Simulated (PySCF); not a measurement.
# Static response to an electric field

Compound: ethylisocyanate, C3H5NO.
Structure used (GFN2-xTB), in Å, numbered top down from 1:
```xyz
10
C3H5NO angstrom
C     -1.0915   -0.4753    0.0647
C     -0.2357    0.7797   -0.0696
N      1.1429    0.4884   -0.2363
C      2.0107   -0.2924   -0.0247
O      2.9820   -0.9188    0.0770
H     -2.1335   -0.1960    0.1981
H     -1.0041   -1.0915   -0.8272
H     -0.7712   -1.0618    0.9231
H     -0.5432    1.3591   -0.9452
H     -0.3473    1.4133    0.8177
```

Level: PBE0/def2-SVPD (PySCF), static field, nuclei fixed, core orbitals frozen in the response. The polarisability tensor in these axes (au):

```
x   58.89 -9.51  1.32
y   -9.51 44.27 -1.33
z    1.32 -1.33 35.79
```

Task: Give the principal values, the mean and the anisotropy Δα = √{½[(α1 − α2)² + (α2 − α3)² + (α1 − α3)²]}.

Result: Principal values 35.59, 39.68 and 63.69 au; mean 46.32 au = 6.86 Å³ = 7.64 × 10⁻⁴⁰ C²·m²/J; Δα = 26.29 au (57 % of the mean).

Task: What is the dipole moment, and where does it point?

Result: (-3.12, 0.88, 0.17) D, 3.25 D in size, pointing from the negative to the positive side. Measured along this direction, the outermost atoms are O5 at the negative end and H6 at the positive end.

Task: Rayleigh depolarisation ratio (linearly polarised light, static tensor)?

Result: ρ = 3Δα²/(45ᾱ² + 4Δα²) = 2074.0/(96542 + 2765.4) = 0.0209.

Task: In TDDFT the mean static polarisability is Σ f/ω² over all singlet excitations (ω in hartree). How much of it do the 8 lowest give? Their energies (eV) and oscillator strengths: 6.45, 0.0009; 7.13, 0.0087; 7.58, 0.0069; 7.94, 0.0169; 8.20, 0.0069; 8.31, 0.0005; 8.49, 0.0113; 8.57, 0.0351.

Result: They add up to 0.98 au, 2.1 % of the 46.32 au; the largest single term is 0.35 au, from the state at 8.57 eV. Terms in order: 0.02, 0.13, 0.09, 0.20, 0.08, 0.01, 0.12, 0.35 au. Higher excitations give the rest. The strengths listed sum to 0.087.

Task: What would n − 1 = 2πNα be for an ideal gas of these molecules at 400 K and 1 atm, electronic part alone?

Result: N = p/kT = 1.8347 × 10¹⁹ cm⁻³, so n − 1 = 2π × N × 6.86 × 10⁻²⁴ cm³ = 791 × 10⁻⁶ at long wavelengths, for an ideal gas.

The structure is a single GFN2-xTB conformer in the gas phase; no vibrational or solvent corrections.

Time and hardware: the TDDFT PBE0/def2-SVPD run behind this (10 atoms in its input) took 12 s on one thread (processor not recorded).
